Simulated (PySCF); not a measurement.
Static response to an electric field

Compound: 2-pentyne, C₅H₈.
Atom-mapped SMILES: `[CH3:1][C:2]#[C:3][CH2:4][CH3:5]` (hydrogens: H6, H7, H8 on C1; H9, H10 on C4; H11, H12, H13 on C5)

Geometry (GFN2-xTB, Å), atoms numbered from 1 in this order:
```
atom  x, y, z in Å
C1     2.663    0.506    0.244
C2     1.311    0.009    0.092
C3     0.198   -0.414   -0.041
C4    -1.165   -0.889   -0.202
C5    -2.169    0.260   -0.106
H6     3.345   -0.071   -0.381
H7     2.712    1.553   -0.056
H8     2.981    0.422    1.283
H9    -1.256   -1.381   -1.175
H10   -1.376   -1.632    0.574
H11   -3.183   -0.114   -0.227
H12   -1.975    0.998   -0.882
H13   -2.091    0.752    0.861
```

Level: B3LYP/def2-SVPD (PySCF), static field, nuclei fixed, core orbitals frozen in the response. The polarisability tensor in these axes (au):

```
x   84.47  8.04  3.52
y    8.04 53.07  1.27
z    3.52  1.27 48.26
```

Question: Diagonalise the tensor; give its mean and Δα, where Δα² is half the sum of the squared differences of the eigenvalues.

Answer: Principal values 47.85, 51.18 and 86.77 au; mean 61.93 au = 9.18 Å³ = 10.21 × 10⁻⁴⁰ C²·m²/J; Δα = 37.37 au (60 % of the mean).

Question: What is the dipole moment?

Answer: 0.07 D at this geometry.

Question: Molar refractivity from α?

Answer: Lorentz–Lorenz: R = (4π/3)N_A α = 2.5225 cm³/(mol·Å³) × 9.18 Å³ = 23.2 cm³/mol, in the limit of long wavelengths.

Question: Rayleigh depolarisation ratio (linearly polarised light, static tensor)?

Answer: ρ = 3Δα²/(45ᾱ² + 4Δα²) = 4188.7/(172598 + 5585.0) = 0.0235.

Question: Sum over states: ᾱ = Σ f/ω², ω in Eh. What share falls to these 8 lowest TDDFT singlets (eV, f)? 6.35, 0.0022; 6.41, 0.0226; 6.61, 0.0015; 6.74, 0.0082; 6.79, 0.0013; 7.16, 0.0313; 7.19, 0.0030; 7.66, 0.0583.

Answer: They add up to 1.86 au, 3.0 % of the 61.93 au; the largest single term is 0.74 au, from the state at 7.66 eV. Terms in order: 0.04, 0.41, 0.03, 0.13, 0.02, 0.45, 0.04, 0.74 au. Higher excitations give the rest. The strengths listed sum to 0.128.

Question: Traceless (Buckingham) quadrupole moment about the centre of nuclear charge: eigenvalues?

Answer: -3.31, -2.36, 5.67 D·Å. The values depend on the origin, since the dipole doesn't vanish. The electronic extent ⟨r²⟩ about the same centre is 641 bohr², a root-mean-square distance of 2.17 Å for the 38 electrons.

Geometry: GFN2-xTB; no solvent, vibrations or thermal averaging.

Time and hardware: the TDDFT B3LYP/def2-SVPD run behind this (13 atoms in its input) took 17 s of wall time on one thread (processor not recorded).
